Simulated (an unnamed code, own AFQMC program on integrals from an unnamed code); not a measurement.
## BS, doublet in 6-31G, levels against full CI

```json
{"atom": "B", "x (Å)": "0.0000", "y (Å)": "0.0000", "z (Å)": "0.0000"}
{"atom": "S", "x (Å)": "0.0000", "y (Å)": "0.0000", "z (Å)": "1.6077"}
```

Basis 6-31G. Only valence electrons are correlated. Integrals, coupled cluster, full CI and functionals: unnamed code; the random walks run on the same integrals in our own AFQMC program. ph-AFQMC/CISD is guided by a CISD state made of CCSD amplitudes; releasing the constraint for a short imaginary time cuts its bias at the price of noise, slowly where states lie close. ± is one standard error of the sampling.

Determinant: ROHF, the one that the program's search chose, which needn't be the lowest solution. The geometry is a PBE0/def2-TZVP stationary point of this or a neighbouring charge and spin state.

Full CI on the same integrals is exact in this basis and with this determinant's frozen core.

Cautions: a spin-contaminated unrestricted determinant lies lower (UHF 150 meV lower, ⟨S²⟩ 0.88); raised T1 diagnostic (T1 0.042, weight of the determinant 0.89, largest double 0.09).

The T1 diagnostic is 0.0416, the weight of the determinant in the CISD state is 0.888 and the size of the correlated space is 9 electrons in 16 orbitals.

Reference: full CI, correlation energy -3.286 eV. The released energy is read at 2.40 1/Eh (meV from the phaseless value at times in 1/Eh: 2 ± 3 at 0.24, 0 ± 3 at 0.51, -6 ± 3 at 0.99, -4 ± 4 at 1.62, -10 ± 5 at 2.40).

```json
{"level": "HF", "E − E(reference) (kJ/mol)": "317.1", "share of correlation (%)": "0.00"}
{"level": "MP2", "E − E(reference) (kJ/mol)": "53.3", "share of correlation (%)": "83.18"}
{"level": "CCSD", "E − E(reference) (kJ/mol)": "18.3", "share of correlation (%)": "94.22"}
{"level": "CCSD(T)", "E − E(reference) (kJ/mol)": "2.7", "share of correlation (%)": "99.15"}
{"level": "CCSDT", "E − E(reference) (kJ/mol)": "-0.7", "share of correlation (%)": "100.22"}
{"level": "CCSDT(Q)", "E − E(reference) (kJ/mol)": "0.6", "share of correlation (%)": "99.82"}
{"level": "CCSDTQ", "E − E(reference) (kJ/mol)": "-0.2", "share of correlation (%)": "100.05"}
{"level": "ph-AFQMC/HF", "E − E(reference) (kJ/mol)": "-3.6 ± 2.4", "share of correlation (%)": "101.14"}
{"level": "ph-AFQMC/CISD", "E − E(reference) (kJ/mol)": "0.8 ± 0.4", "share of correlation (%)": "99.73"}
{"level": "released AFQMC", "E − E(reference) (kJ/mol)": "-0.1 ± 0.5", "share of correlation (%)": "100.03"}
```

CCSDT and higher add their correlation energy to the determinant of the CCSD(T) run, since their own runs factorise the integrals more tightly (a shift of under 2 meV). A walk keeps the symmetry of its determinant, which the program's search chose and which needn't be the lowest solution, so a lower state of the same spin and another symmetry isn't excluded. Released energies are given only where the last usable release times agree within the noise; a slower fall can still hide under it.

Time and hardware (inputs of 2 atoms): wall time on one NVIDIA H100 GPU, with AMD EPYC 7R13 (Zen 3). CCSDT(Q)/6-31G in the unnamed code, 9.5 s on one NVIDIA H100 GPU, with one thread; CCSD(T)/6-31G in the unnamed code, 12 s on one NVIDIA H100 GPU, with one thread; CCSDTQ/6-31G in the unnamed code, 21 s on one NVIDIA H100 GPU, with one thread. The hosts and some GPUs were shared, and the unnamed code was a development build.
